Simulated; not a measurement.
`CCCN` + HCl → `CCCCl` + NH₃  (substitution at a C–N bond)

Gas-phase electronic energies from the program, PBE0-D4/def2-TZVP geometries. CCSD(T)/CBS adds triple-zeta CCSD(T) − MP2 to the extrapolated MP2 energy (def2 sets, frozen cores). This one scheme is used for every species. DFT in def2-TZVPP. B3LYP here is the variant with VWN-RPA as its local correlation; programs differ in this. HSE06 is defined as in plane-wave codes. One conformer a species, not always the lowest.

Is it downhill or uphill in electronic energy at CCSD(T)/CBS, and by how much? (Estimate.)

Computed: Downhill: ΔE = -4.9 kcal/mol.

What do these levels give: LDA (SPW92), r2SCAN-D4, HSE06-D4, ωB97X-V, PBE-QIDH, BLYP, B3LYP, r2SCANh, MP2/def2-SVP, CCSD/def2-SVP, HF/def2-TZVPP, SCS-MP2/def2-QZVPP? (Best estimate.)

Computed: LDA (SPW92) -3.4, r2SCAN-D4 -5.0, HSE06-D4 -4.6, ωB97X-V -4.3, PBE-QIDH -4.4, BLYP -4.9, B3LYP -4.5, r2SCANh -4.8, MP2/def2-SVP -1.0, CCSD/def2-SVP -0.2, HF/def2-TZVPP -3.7, SCS-MP2/def2-QZVPP -5.1 kcal/mol.

What do rigid-rotor, harmonic-oscillator terms from PBE0-D4/def2-TZVP frequencies (298.15 K, 1 bar) make of the CCSD(T)/CBS value? (Estimate.)

The program gave: ΔZPE = +1.0 kcal/mol, ΔH = -3.9 kcal/mol, ΔS = 7 J/(mol·K), ΔG = -4.4 kcal/mol.

Largest T1 diagnostic among the species: 0.008.

From BLYP to BHLYP (50 % exact exchange), in def2-TZVPP and without D4, ΔE moves by +0.9 kcal/mol. Leaving LDA and LC-ωPBE aside and taking each functional with its dispersion term where it has one, the values, not all of them listed here, spread over 1.4 kcal/mol, from BLYP-D4 to CAM-B3LYP-D4. LDA lies +1.3 kcal/mol from PBE without D4. At CCSD(T), def2-SVP lies +4.6 kcal/mol from the extrapolated value and def2-TZVPP +1.0 kcal/mol.

Wall-clock times of runs on species here (2 to 13 atoms): BLYP-D4/def2-TZVPP single point (4 runs), 0.2 to 3 s each on 2 to 4 threads; LC-wPBE/def2-TZVPP single point (3 runs), 0.75 to 3.6 s each on 2 to 4 threads; CCSD(T)/def2-QZVPP single point (2 runs), 0.95 to 10 s each on 2 threads; PBE0-D4/def2-TZVP vibrational analysis (4 runs), 1.5 s to 3.3 min each on 2 to 4 threads. They ran on various AMD EPYC and Arm Neoverse processors (where recorded). Some hosts were shared, and the program was a development build.
